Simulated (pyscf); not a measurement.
`[NH2][NH2]` + `[GaH3]` → `[NH2][NH][GaH2]` + `[H][H]`, a four-centre exchange (singlet surface; H–N, Ga–H broken, Ga–N, H–H formed). PySCF, gas phase, ωB97X-D3(BJ)/def2-SVP geometries. Energies in kcal/mol from the separated reactants.

Small-basis levels: PySCF, no dispersion term, spherical d functions. AM1 to PM7: differences of heats of formation from MOPAC, which are fitted to 298 K values and so differ in kind from electronic energies by zero-point and thermal terms. Cost: rough CPU time at the saddle relative to B3LYP/6-31G*+LANL2DZ, from one job on a shared machine.

```csv
level,barrier,reaction energy,cost
HF/STO-3G,[?],-21.5,0.08
SVWN5/6-31G*+LANL2DZ,-0.3,-13.1,0.8
B3LYP/3-21G,-7.3,-33.7,1
B3LYP/6-31G*+LANL2DZ,16.0,-11.1,1
PBE/def2-SVP,5.7,-10.2,3
AM1,2.9,-13.1,–
PM3,[?],-40.1,–
ωB97M-D3(BJ)/def2-TZVP,[?],-5.8,–
```

### Question
Some entries are withheld; supply them.

### Answer

- HF/STO-3G, barrier: 28.7
- PM3, barrier: -7.0
- ωB97M-D3(BJ)/def2-TZVP, barrier: 16.5

Against the last row the barrier runs from -23.7 (B3LYP/3-21G) to +12.2 kcal/mol (HF/STO-3G). At SVWN5/6-31G*+LANL2DZ, B3LYP/3-21G, PM3 this geometry lies under one side, so the entry may be no barrier of that level: it is a single point on another level's saddle. ωB97M-D3(BJ)/def2-TZVP has limits of its own. On the reactant side the descent ends in an adduct with a Ga–N contact, 26.6 kcal/mol under the separated species and 40.9 kcal/mol under the saddle at ωB97X-D3(BJ)/def2-TZVP. What is counted as formed (Ga–N) is already present as a longer contact in the reactant adduct; forming that adduct is a step of its own. At the saddle there is also a short Ga–H contact that neither side keeps. At ωB97X-D3(BJ)/def2-TZVP the barrier from the zero used here is 14.3 kcal/mol. H₂N–NH–GaH₂ lies 50.5 kcal/mol over its isomer H₂N–GaH–NH₂ (electronic energy, ωB97M-D3(BJ)/def2-TZVP). This is the saddle that the search found; another between the same sides may lie lower. In the def2 sets elements up to Kr have no core potential.
